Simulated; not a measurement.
**Cd₂P₃I (C2/c, No. 15; cell taken from a computed entry): band gap by level of theory**

No measured value is used here.

| level (code) | value (eV) |
|---|---|
| LDA | 0.98 |
| PBEsol | 1.03 |
| r²SCAN+SOC | 1.50 (indirect) |
| HSE06+SOC | 1.83 (indirect) |
| PBE0 | 2.47 |

Computed values are for a static lattice. Levels without +SOC have no spin–orbit coupling; where heavier elements are present it shifts gaps, mostly down, and can invert bands.  Values are at the PBEsol cell. Cutoffs and k meshes differ between the levels. The program's density-functional and Hartree–Fock values are scalar-relativistic unless marked +SOC, with PAW data made under PBE.

The program is an electronic-structure code.
